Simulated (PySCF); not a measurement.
These 2 structures share the formula C5H8O. The calculation used PBE0-D3(BJ)/def2-SVP geometry optimisation, gas phase in PySCF. One conformer each; no zero-point energy, no entropy. No frequencies were run at this level. Point groups hold within 0.08 Å.

Question: Order them by energy at this level, lowest first, and give relative energies in kcal/mol.
A. `[CH3:1]/[CH:2]=[C:3](/[CH3:4])[CH:5]=[O:6]` with C2–C3–C5–O6 180°
B. `[CH2:1]=[CH:2]/[CH:3]=[CH:4]\[CH2:5][OH:6]` with C1–C2–C3–C4 178°, C3–C4–C5–O6 128°, C4–C5–O6–H -57°

Answer: A (0.0), B (20.3).

As drawn, the lower has a C=O bond, which the higher lacks; the higher has an O–H bond, which the lower lacks.

```tsv
SMILES	E (Eh)	E rel (kcal/mol)	dipole (D)	point group	A, B, C (MHz)
C/C=C(/C)C=O	-270.04000	0.0	3.36	Cs	5676, 2581, 1814
C=C/C=C\CO	-270.00760	20.3	1.48	C1	11358, 1542, 1437
```

Question: How do the relative energies change in single points at PBE0/pcSseg-1 (no added dispersion term) on the same geometries?

Answer: 
```csv
SMILES,PBE0-D3(BJ)/def2-SVP (kcal/mol),PBE0/pcSseg-1 (kcal/mol),shift
C/C=C(/C)C=O,0.0,0.0,0.0
C=C/C=C\CO,20.3,19.5,-0.8
```

Each column counts from its own lowest isomer. The order is unchanged; the largest shift is 0.8 kcal/mol.

Wall times with 14 atoms in the input: PBE0/pcSseg-1 NMR shielding (2 runs), 12 s each; PBE0-D3(BJ)/def2-SVP geometry optimisation (2 runs), 38 to 60 s each. They ran on one thread (processor not recorded). The times give a sense of scale, and aren't a controlled comparison.
